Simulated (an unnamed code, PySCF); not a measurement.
System: 2,2-difluoropropanal, C$_{3}$H$_{4}$F$_{2}$O (charge 0, singlet). SMILES: CC(F)(F)C=O
Coordinates optimised at B3LYP-D3(BJ)/def2-TZVP (unnamed code):
```xyz
10

C     -1.2585    -0.8599     0.3058
C     -0.2744     0.1860    -0.1194
F     -0.3554     0.4131    -1.4735
F     -0.5464     1.3899     0.4875
C      1.2045    -0.1098     0.1720
O      1.5864    -1.1097     0.7073
H     -1.1905    -1.0141     1.3811
H     -2.2623    -0.5292     0.0433
H     -1.0369    -1.7998    -0.1963
H      1.8854     0.6958    -0.1630
```


Quantity: enthalpy of formation at 298 K (from the atomisation energy, B3LYP-D3(BJ)/def2-TZVP harmonic zero-point and thermal terms from PySCF, and the atoms' enthalpies of formation in the G2/97 table; no spin-orbit terms, and no core term in the frozen-core levels), in kcal/mol. Valence correlation only, unless marked. Open shells are spin-unrestricted. No spin-orbit coupling. No relativistic terms. The coupled-cluster limit lacks core correlation, which all-electron functionals hold. CBS marks a two-point X^-3 extrapolation of the correlation energy; Hartree-Fock from the larger set. The bracket is a focal-point correction in the basis named.

```json
[
 {"level": "HF/6-31G", "program": "unnamed code", "enthalpy of formation at 298 K (kcal/mol)": "232.2"},
 {"level": "HF/aug-cc-pVDZ", "program": "unnamed code", "enthalpy of formation at 298 K (kcal/mol)": "162.6"},
 {"level": "HF/def2-TZVPD", "program": "PySCF", "enthalpy of formation at 298 K (kcal/mol)": "153.1"},
 {"level": "HF-D3(BJ)/def2-TZVPD", "program": "PySCF + dftd3", "enthalpy of formation at 298 K (kcal/mol)": "120.7"},
 {"level": "HF-D4/def2-TZVPD", "program": "PySCF + dftd4", "enthalpy of formation at 298 K (kcal/mol)": "137.7"},
 {"level": "PBE-D3(BJ)/def2-TZVPD", "program": "unnamed code + dftd3", "enthalpy of formation at 298 K (kcal/mol)": "-180.4"},
 {"level": "PBE0-D3(BJ)/def2-TZVP", "program": "unnamed code + dftd3", "enthalpy of formation at 298 K (kcal/mol)": "-148.7"},
 {"level": "PBE0/def2-TZVPD", "program": "unnamed code", "enthalpy of formation at 298 K (kcal/mol)": "-145.0"},
 {"level": "CAM-B3LYP/def2-TZVPD", "program": "unnamed code", "enthalpy of formation at 298 K (kcal/mol)": "-144.7"},
 {"level": "wB97X/def2-TZVPD", "program": "unnamed code", "enthalpy of formation at 298 K (kcal/mol)": "-142.7"},
 {"level": "B2GP-PLYP-D3(BJ)/def2-TZVPD", "program": "unnamed code + dftd3", "enthalpy of formation at 298 K (kcal/mol)": "-130.9"},
 {"level": "B2PLYP-D3(BJ)/def2-TZVPD", "program": "unnamed code + dftd3", "enthalpy of formation at 298 K (kcal/mol)": "-134.6"},
 {"level": "RPA@PBE/cc-pVTZ", "program": "unnamed code", "enthalpy of formation at 298 K (kcal/mol)": "-61.4"},
 {"level": "MP2/6-31G*", "program": "unnamed code", "enthalpy of formation at 298 K (kcal/mol)": "-97.6"},
 {"level": "MP2/cc-pVTZ", "program": "unnamed code", "enthalpy of formation at 298 K (kcal/mol)": "-146.4"},
 {"level": "RI-MP2/aug-cc-pVQZ", "program": "unnamed code", "enthalpy of formation at 298 K (kcal/mol)": "-165.5"},
 {"level": "SCS-MP2/6-31G*", "program": "unnamed code", "enthalpy of formation at 298 K (kcal/mol)": "-80.5"},
 {"level": "CCSD/6-31G*", "program": "unnamed code", "enthalpy of formation at 298 K (kcal/mol)": "-57.9"},
 {"level": "CCSD(T)/6-31G*", "program": "unnamed code", "enthalpy of formation at 298 K (kcal/mol)": "-70.5"},
 {"level": "CCSD(T)/cc-pwCVTZ", "program": "unnamed code", "enthalpy of formation at 298 K (kcal/mol)": "-117.1"},
 {"level": "RI-MP2/CBS(cc-pVTZ,cc-pVQZ)+[CCSD(T)-MP2]/cc-pVTZ", "program": "unnamed code", "enthalpy of formation at 298 K (kcal/mol)": "-143.2"}
]
```
